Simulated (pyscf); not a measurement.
O=V(OH)(OH)–OH (SMILES [O]=[V]([OH])([OH])[OH]) + NH₃ (SMILES N) → H₂N–V(=O)(OH)–OH (SMILES [NH2][V](=[O])([OH])[OH]) + H₂O (SMILES O), a four-centre exchange (singlet surface; O–V, H–N broken, N–V, H–O formed). Structures and frequencies: ωB97X-D3(BJ)/def2-SVP in PySCF. Energies in kJ/mol from the separated reactants.

Small-basis levels: PySCF, no dispersion term, spherical d functions. 

Question: In single points BP86/6-31G*+LANL2DZ puts the saddle at 55.2 kJ/mol and the reaction energy at +54.0 kJ/mol. Should these be trusted to within a few kcal/mol? Compare with ωB97M-D3(BJ)/def2-TZVP.

Answer: ωB97M-D3(BJ)/def2-TZVP gives ΔE‡ = 79.0 kJ/mol and ΔE = +40.2 kJ/mol. BP86/6-31G*+LANL2DZ lies 23.9 kJ/mol under it in the barrier and 13.7 kJ/mol over it in the reaction energy, so on this step it does not hold to within 12.6 kJ/mol. ωB97M-D3(BJ)/def2-TZVP has limits of its own. On the reactant side the descent ends in an adduct with a N–V contact, 29.1 kJ/mol under the separated species and 103.5 kJ/mol under the saddle at ωB97X-D3(BJ)/def2-TZVP. On the product side the descent ends in a complex (not fully relaxed), 29.0 kJ/mol under the separated species and 63.7 kJ/mol under the saddle at ωB97X-D3(BJ)/def2-TZVP. What is counted as formed (N–V) is already present as a longer contact in the reactant adduct; forming that adduct is a step of its own. This is the saddle that the search found; another between the same sides may lie lower.
